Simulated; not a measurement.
## Molecular dynamics of CH7B

input.yaml

```yaml
crystal:
  periodic: [false, false, false]
  atoms:
    - { symbol: B, position_ang: [0.213388, -0.823906, 0.253277] }
    - { symbol: C, position_ang: [-0.364808, 0.831772, -0.059498] }
    - { symbol: H, position_ang: [-0.711028, -1.571513, 0.065634] }
    - { symbol: H, position_ang: [0.868533, -0.796473, 1.262695] }
    - { symbol: H, position_ang: [0.571425, -0.076469, -0.70003] }
    - { symbol: H, position_ang: [1.053646, -1.077404, -0.691499] }
    - { symbol: H, position_ang: [-0.971618, 0.979454, -0.965307] }
    - { symbol: H, position_ang: [-1.032065, 0.89033, 0.809252] }
    - { symbol: H, position_ang: [0.372527, 1.644308, 0.025476] }
basis:
  gaussian: { orbitals: def2-SVP }
hamiltonian:
  xc: b3lyp
  dispersion: d4
md:
  timestep: 0.5
  n_steps: 200
  ensemble: nve
  temperature: 100.0
  initial_velocities: maxwell_boltzmann
  seed: 6861
```

Run as:

```bash
$ dft run input.yaml --threads 1 --pin off --max-ram 2048MiB --backend cpu --events-out ev --progress --plain --runs-dir out
```

It starts at the highest image of a converged band, a first-order saddle point between two minima.

Output, in part (step lines, the closing report, with atoms numbered from 0):

```
md step     0: t =     0.00 fs  T =   100.0 K  F+E_penalty+E_count = -1824.60391853 eV  E_kin = 0.090482 eV  conserved = -1824.51343653 eV  (21 SCF iters)
md step     1: t =     0.50 fs  T =    95.8 K  F+E_penalty+E_count = -1824.60005225 eV  E_kin = 0.086680 eV  conserved = -1824.51337180 eV  (22 SCF iters)
md step     2: t =     1.00 fs  T =    85.0 K  F+E_penalty+E_count = -1824.59005682 eV  E_kin = 0.076866 eV  conserved = -1824.51319118 eV  (22 SCF iters)
md step     3: t =     1.50 fs  T =    70.5 K  F+E_penalty+E_count = -1824.57678087 eV  E_kin = 0.063828 eV  conserved = -1824.51295318 eV  (22 SCF iters)
md step     4: t =     2.00 fs  T =    56.6 K  F+E_penalty+E_count = -1824.56395726 eV  E_kin = 0.051218 eV  conserved = -1824.51273926 eV  (20 SCF iters)
md step     5: t =     2.50 fs  T =    46.8 K  F+E_penalty+E_count = -1824.55493419 eV  E_kin = 0.042311 eV  conserved = -1824.51262336 eV  (19 SCF iters)
md step     6: t =     3.00 fs  T =    43.0 K  F+E_penalty+E_count = -1824.55153059 eV  E_kin = 0.038890 eV  conserved = -1824.51264088 eV  (20 SCF iters)
md step     7: t =     3.50 fs  T =    45.0 K  F+E_penalty+E_count = -1824.55348616 eV  E_kin = 0.040711 eV  conserved = -1824.51277475 eV  (20 SCF iters)
[... lines left out ...]
Total energy: -1825.31282679 eV, -67.0790091431 hartree
Atom 0 at     0.700563    -2.491196     0.672185 Å, force     0.185971    -0.233311    -0.218769 eV/Å
Atom 1 at    -0.730916     2.216846    -0.457243 Å, force     0.214696    -0.043691    -0.078761 eV/Å
Atom 2 at    -0.164431    -3.318523     0.506812 Å, force     0.018832     0.091442     0.221207 eV/Å
Atom 3 at     1.344237    -2.394416     1.685344 Å, force    -0.178135    -0.048791     0.102049 eV/Å
Atom 4 at     0.024034     2.062935    -1.222424 Å, force     0.416237    -0.245862    -0.285666 eV/Å
Atom 5 at     0.993326    -1.790834    -0.254718 Å, force    -0.029211     0.197921    -0.105919 eV/Å
Atom 6 at    -1.686170     2.296918    -0.963887 Å, force    -0.547747     0.149072    -0.073819 eV/Å
Atom 7 at    -0.746699     1.375880     0.237431 Å, force     0.032994    -0.200984     0.167133 eV/Å
Atom 8 at    -0.475019     3.136548     0.064614 Å, force    -0.113637     0.334203     0.272544 eV/Å
Dipole moment:    -0.005781     0.011724    -0.000153 e Å
```

The steps, from the saved trajectory:

| time (fs) | T (K) | potential energy less start (eV) | conserved less start (meV/atom) |
| --- | --- | --- | --- |
| 0.0 | 100 | 0.000 | 0.00 |
| 3.0 | 43 | 0.052 | 0.09 |
| 6.0 | 51 | 0.044 | 0.03 |
| 9.0 | 40 | 0.055 | 0.07 |
| 12.0 | 84 | 0.015 | 0.06 |
| 15.0 | 161 | -0.055 | 0.04 |
| 18.0 | 251 | -0.136 | 0.06 |
| 21.0 | 403 | -0.274 | 0.02 |
| 24.0 | 558 | -0.414 | 0.01 |
| 27.0 | 592 | -0.445 | 0.04 |
| 30.0 | 657 | -0.504 | 0.01 |
| 33.0 | 668 | -0.513 | 0.08 |
| 36.0 | 757 | -0.594 | -0.03 |
| 39.0 | 742 | -0.580 | 0.10 |
| 42.0 | 863 | -0.691 | -0.04 |
| 45.0 | 852 | -0.680 | 0.07 |
| 48.0 | 879 | -0.704 | 0.02 |
| 51.0 | 882 | -0.707 | 0.05 |
| 54.0 | 913 | -0.735 | 0.04 |
| 57.0 | 947 | -0.767 | -0.04 |
| 60.0 | 849 | -0.677 | 0.10 |
| 63.0 | 893 | -0.718 | -0.03 |
| 66.0 | 850 | -0.677 | 0.11 |
| 69.0 | 909 | -0.732 | -0.02 |
| 72.0 | 849 | -0.677 | 0.07 |
| 75.0 | 857 | -0.685 | 0.01 |
| 78.0 | 852 | -0.680 | 0.00 |
| 81.0 | 827 | -0.657 | 0.08 |
| 84.0 | 882 | -0.707 | -0.01 |
| 87.0 | 824 | -0.655 | 0.09 |
| 90.0 | 834 | -0.664 | -0.02 |
| 93.0 | 795 | -0.628 | 0.07 |
| 96.0 | 861 | -0.689 | 0.00 |
| 99.0 | 873 | -0.699 | 0.00 |

The run went to its last step. The conserved energy stayed within 0.12 meV per atom of its start (net change -0.048 meV per atom), so the integration is sound. The system heated up, since it started high on the potential surface and ran downhill. A run of 0.1 ps of so small a system gives no equilibrium averages. The orbitals stay closed-shell, which can raise the energy where a bond breaks towards radicals; this wasn't checked here.

The step under study would form B1–H6, C2–H5 and break B1–C2, H5–H6. These pairs go: B1–H6 1.29 → 1.20 Å, C2–H5 1.45 → 1.09 Å, B1–C2 1.78 → 5.05 Å, H5–H6 1.11 → 4.09 Å. In the last frame they stand as after the step (other bonds may differ from the relaxed reactants and products). Also parted: B1–H5 1.26 → 4.98 Å. It ends as BH3 + CH4. Pairs count as bonded within 1.25 times the sum of covalent radii (0.12 Å more for H–H).

Last frame:

```xyz
9
Properties=species:S:1:pos:R:3
B 0.701 -2.491 0.672
C -0.731 2.217 -0.457
H -0.164 -3.318 0.507
H 1.344 -2.394 1.685
H 0.024 2.063 -1.222
H 0.993 -1.791 -0.255
H -1.686 2.297 -0.964
H -0.747 1.376 0.237
H -0.475 3.136 0.065
```

Run time: 3.6 min on 1 CPU thread of a shared host.
